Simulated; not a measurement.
## Worked example: C3H8O + C2H6O → C2H6O2 + C3H8

Species: C3H8O (methoxyethane) `CCOC`, singlet; C2H6O (ethanol) `CCO`, singlet; C2H6O2 `COCO`, singlet; C3H8 (propane) `CCC`, singlet. The partners trade CH3 for OH; both sit on C, so the bond types are kept.

Shapes, held fixed at every level: PBE0-D4/def2-TZVP. Flexible molecules stand in one conformer, not always the lowest. Programs: an electronic-structure code. Electronic energies: no zero-point or thermal term.

At CCSD(T)/CBS estimate; 1 Eh = 2625.50 kJ/mol:

| species | energy (Eh) |
| --- | --- |
| C3H8O | -194.128618 |
| C2H6O | -154.882558 |
| C2H6O2 | -230.040258 |
| C3H8 | -118.980509 |

Question: Work out ΔE of the reaction at this level.

Answer: 
1. Products less reactants: (-230.040258) + (-118.980509) − [(-194.128618) + (-154.882558)] = -0.009591 Eh = -25.2 kJ/mol.

Other levels give -27.6 (MP2/def2-TZVPP) to -24.2 kJ/mol (B3LYP-D4/def2-TZVPP). No measured value is set beside it here. The CBS estimate extrapolates MP2 from def2-TZVPP and def2-QZVPP and adds CCSD(T) − MP2 in the triple-zeta set, cores frozen.

Run times: 27 of the runs behind this (inputs of 9 to 12 atoms) needed 2.1 s to 5.2 min of wall time each (median 6.5 s), on 2 threads of AMD EPYC 7R13 (where recorded), plus one NVIDIA H100 GPU for one of the runs. Some hosts and some GPUs were shared, and the program was a development build.
